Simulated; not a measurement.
Input for the program: U-CCSD(T)/6-31G on NaCl, a point of a bond scan (R = 2.599 Å).

Input:
```yaml
crystal:
  periodic: [false, false, false]
  atoms:
    - {symbol: Na, position_ang: [-0.00000000, -0.00000000, -1.43463971]}
    - {symbol: Cl, position_ang: [0.00000000, 0.00000000, 1.16458989]}
basis:
  gaussian:
    orbitals: 6-31G
correlation: {method: ccsd_t, electrons: outside_noble_gas}
scf: {omitted_lower_state_checks: [cluster_reference]}
magnetization: {spin_polarized: true, initial_magnetization: 0}
```

The log:

```
Functional definition: HF
[...]
these checks for a lower state are left out or cut short: cluster_reference
integrals: 0.00 GiB planned
272 factors; integrals over basis functions are off by at most 1.7e-4 eV
mean field: 0.06 GiB planned
mean field evaluation 1: about -16907.9360 eV, gradient 1.1e1 eV
mean field evaluation 2: about -16907.9480 eV, gradient 1.1e1 eV
mean field evaluation 4: about -16908.8453 eV, gradient 2.9e-1 eV
mean field evaluation 8: about -16908.8571 eV, gradient 3.5e-3 eV
mean field -16908.85713806 eV, -621.3890385886 hartree, gradient 2.5e-6 eV, S^2 0.000000; 0 other end points of the search recorded, 0 dependent functions left out
10 core orbitals not correlated
reference -16908.85713806 eV, -621.3890385886 hartree; 4, 4 occupied and 12, 12 virtual orbitals, 272 factors
second order -1.22739038 eV of doubles, -0.00000000 eV of singles
coupled cluster: 0.05 GiB planned
cycle   1  -1.33960808 eV  change   -1.1e-1 eV  update   4.5e-2
cycle   2  -1.38622136 eV  change   -4.7e-2 eV  update   1.4e-2
cycle   3  -1.39947590 eV  change   -1.3e-2 eV  update   8.7e-3
cycle   4  -1.40012949 eV  change   -6.5e-4 eV  update   2.5e-3
cycle   5  -1.39911402 eV  change    1.0e-3 eV  update   1.0e-3
cycle   6  -1.39873432 eV  change    3.8e-4 eV  update   3.9e-4
cycle   7  -1.39874206 eV  change   -7.7e-6 eV  update   1.2e-4
cycle   8  -1.39875650 eV  change   -1.4e-5 eV  update   4.5e-5
cycle   9  -1.39876115 eV  change   -4.7e-6 eV  update   1.4e-5
cycle  10  -1.39876335 eV  change   -2.2e-6 eV  update   4.2e-6
perturbative correction -0.01811773 eV, -0.0006658145 hartree
Total energy: -16910.27401914 eV, -621.4411080080 hartree
Checks for a lower state left out: cluster_reference
```

Self-consistency was reached.

Cost: about 0.5 core-seconds (a rough figure).
